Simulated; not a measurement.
For PtS (P4₂/mmc, No. 131), r²SCAN+rVV10 (PAW) gives:

| Quantity | Result |
|---|---|
| lattice constant a | 3.473 Å |
| c axis length | 6.117 Å |

What does HSE06 (plane waves, PAW) give for the same quantities?


- lattice constant a: 3.508 Å (grows by 1.0 %)
- lattice parameter c: 6.057 Å (drops by 1.0 %)

Changes are worked out from the printed values.

Unless a cell is named, each level is at its own relaxed cell (r²SCAN+rVV10 18.45, HSE06 18.64 Å³/atom).

Levels without +SOC leave out spin–orbit coupling, which shifts energies and cells of such heavy elements.

The program's density-functional and Hartree–Fock values are scalar-relativistic unless marked +SOC, with PAW data made under PBE.
